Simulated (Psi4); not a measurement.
Input for Psi4:
```
memory 2 GB

molecule {
0 1
C    -0.50390000   -0.01360000    0.01140000
S     1.12520000    0.78930000   -0.10180000
H    -0.59580000   -0.52580000    0.96380000
H    -1.23950000    0.78140000   -0.05410000
H    -0.63110000   -0.70500000   -0.81550000
H     1.84520000   -0.32630000   -0.00380000
}

set {
  basis 6-31g**
}

energy('r2scan')
print_variables()
```

Task: What does this run give for the dipole moment, total energy, number of basis functions, nuclear repulsion energy?

Result: 
- dipole moment = 1.83 D
- total energy = -438.6269 Eh
- number of basis functions = 54
- nuclear repulsion energy = 56.4425 Eh
